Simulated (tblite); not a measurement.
Species: C5H8S.
SMILES with atom numbers: `[CH:1]1=[CH:2][S:3][CH2:4][CH2:5][CH2:6]1` (hydrogens: H7 on C1; H8 on C2; H9, H10 on C4; H11, H12 on C5; H13, H14 on C6)

Computed with GFN2-xTB (tblite), gas phase: Langevin dynamics at 400 K from the optimised GFN2-xTB geometry, time step 0.5 fs, friction 0.01 fs⁻¹, 2000 steps. The instantaneous temperature is 2·E(kin)/(3Nk) with all 3N coordinates.

| t (fs) | T (K) | E(pot) above start (eV) | C1=C2 (Å) | C2–S3 (Å) | S3–C4 (Å) | C4–C5 (Å) | C5–C6 (Å) | C1–H7 (Å) |
| --- | --- | --- | --- | --- | --- | --- | --- | --- |
| 0 | 310 | 0.000 | 1.326 | 1.749 | 1.823 | 1.518 | 1.527 | 1.081 |
| 25 | 224 | 0.494 | 1.309 | 1.750 | 1.846 | 1.520 | 1.523 | 1.121 |
| 50 | 275 | 0.368 | 1.351 | 1.764 | 1.815 | 1.575 | 1.528 | 1.053 |
| 75 | 213 | 0.445 | 1.351 | 1.748 | 1.778 | 1.582 | 1.512 | 1.057 |
| 100 | 371 | 0.362 | 1.317 | 1.760 | 1.872 | 1.490 | 1.500 | 1.082 |
| 125 | 302 | 0.605 | 1.311 | 1.790 | 1.798 | 1.490 | 1.589 | 1.142 |
| 150 | 393 | 0.394 | 1.339 | 1.758 | 1.843 | 1.518 | 1.553 | 1.101 |
| 175 | 331 | 0.646 | 1.336 | 1.778 | 1.829 | 1.533 | 1.533 | 1.015 |
| 200 | 384 | 0.904 | 1.334 | 1.794 | 1.890 | 1.545 | 1.525 | 1.095 |
| 225 | 421 | 0.897 | 1.315 | 1.768 | 1.827 | 1.433 | 1.498 | 1.189 |
| 250 | 531 | 0.434 | 1.316 | 1.766 | 1.886 | 1.520 | 1.530 | 1.088 |
| 275 | 234 | 0.740 | 1.311 | 1.724 | 1.827 | 1.542 | 1.585 | 0.985 |
| 300 | 337 | 0.325 | 1.312 | 1.808 | 1.874 | 1.524 | 1.508 | 1.133 |
| 325 | 231 | 0.776 | 1.298 | 1.707 | 1.874 | 1.525 | 1.496 | 1.227 |
| 350 | 293 | 0.479 | 1.330 | 1.842 | 1.804 | 1.548 | 1.525 | 1.116 |
| 375 | 345 | 0.558 | 1.318 | 1.729 | 1.828 | 1.578 | 1.542 | 1.005 |
| 400 | 350 | 0.353 | 1.299 | 1.784 | 1.819 | 1.516 | 1.532 | 1.072 |
| 425 | 200 | 0.689 | 1.314 | 1.779 | 1.828 | 1.501 | 1.507 | 1.164 |
| 450 | 371 | 0.370 | 1.360 | 1.737 | 1.864 | 1.526 | 1.545 | 1.089 |
| 475 | 319 | 0.636 | 1.383 | 1.785 | 1.813 | 1.547 | 1.556 | 1.062 |
| 500 | 400 | 0.513 | 1.307 | 1.722 | 1.825 | 1.573 | 1.608 | 1.062 |
| 525 | 337 | 0.710 | 1.270 | 1.840 | 1.840 | 1.529 | 1.502 | 1.142 |
| 550 | 525 | 0.590 | 1.332 | 1.718 | 1.823 | 1.528 | 1.476 | 1.098 |
| 575 | 391 | 0.767 | 1.397 | 1.702 | 1.811 | 1.557 | 1.533 | 1.007 |
| 600 | 494 | 0.693 | 1.349 | 1.739 | 1.801 | 1.544 | 1.469 | 1.079 |
| 625 | 280 | 0.907 | 1.284 | 1.757 | 1.857 | 1.530 | 1.475 | 1.104 |
| 650 | 515 | 0.561 | 1.334 | 1.772 | 1.812 | 1.468 | 1.570 | 1.082 |
| 675 | 392 | 0.613 | 1.350 | 1.704 | 1.876 | 1.477 | 1.532 | 1.056 |
| 700 | 348 | 0.862 | 1.337 | 1.763 | 1.802 | 1.602 | 1.526 | 1.093 |
| 725 | 437 | 0.611 | 1.319 | 1.728 | 1.831 | 1.598 | 1.482 | 1.118 |
| 750 | 390 | 0.711 | 1.298 | 1.824 | 1.802 | 1.546 | 1.488 | 1.065 |
| 775 | 483 | 0.581 | 1.355 | 1.719 | 1.835 | 1.500 | 1.564 | 1.061 |
| 800 | 467 | 0.506 | 1.363 | 1.789 | 1.834 | 1.489 | 1.547 | 1.133 |
| 825 | 513 | 0.492 | 1.308 | 1.766 | 1.833 | 1.500 | 1.504 | 1.098 |
| 850 | 249 | 0.958 | 1.300 | 1.772 | 1.774 | 1.564 | 1.556 | 1.041 |
| 875 | 369 | 0.916 | 1.348 | 1.805 | 1.848 | 1.507 | 1.485 | 1.097 |
| 900 | 363 | 0.756 | 1.337 | 1.721 | 1.806 | 1.507 | 1.517 | 1.092 |
| 925 | 299 | 0.908 | 1.287 | 1.837 | 1.827 | 1.511 | 1.561 | 1.094 |
| 950 | 455 | 0.730 | 1.286 | 1.698 | 1.818 | 1.475 | 1.573 | 1.117 |
| 975 | 410 | 0.812 | 1.377 | 1.765 | 1.834 | 1.470 | 1.528 | 1.142 |
| 1000 | 485 | 0.760 | 1.390 | 1.693 | 1.823 | 1.518 | 1.530 | 1.120 |

**Question.** From 500 fs on, how do temperature and potential energy compare with equipartition?

**Answer.** The mean temperature of these 21 frames is 410 K against the target 400 K, and the mean potential energy 0.71 eV against 36 × kT/2 = 0.62 eV for 36 classical harmonic modes. For 14 atoms in a canonical ensemble the temperature itself scatters by T·√(2/(3N)) = 87 K; here its standard deviation is 78 K. The whole run lasts only 10 friction times of 100 fs, so these averages carry a wide statistical error.

**Question.** What are the kinetic and total energies of the listed frame with the highest potential energy?

**Answer.** The one at 850 fs, 0.958 eV above the start. Its kinetic energy is 3NkT/2 = 0.451 eV at 249 K, so the sum is 1.41 eV; over the listed frames the sum runs from 0.56 to 1.66 eV, since the thermostat adds and removes energy.

**Question.** How much do the listed bonds fluctuate from 500 fs on?

**Answer.** 
| bond | at the start (Å) | mean (Å) | standard deviation (Å) |
| --- | --- | --- | --- |
| C1=C2 | 1.326 | 1.330 | 0.035 |
| C2–S3 | 1.749 | 1.754 | 0.044 |
| S3–C4 | 1.823 | 1.824 | 0.022 |
| C4–C5 | 1.518 | 1.524 | 0.039 |
| C5–C6 | 1.527 | 1.525 | 0.037 |
| C1–H7 | 1.081 | 1.090 | 0.033 |

The motion is classical and holds no zero-point motion.

The cost below is that of the whole dynamics run. The run took 13 s on one thread of an Intel Xeon Platinum 8375C at 2.90 GHz (shared host), and the process peaked at 0.18 GiB of memory.
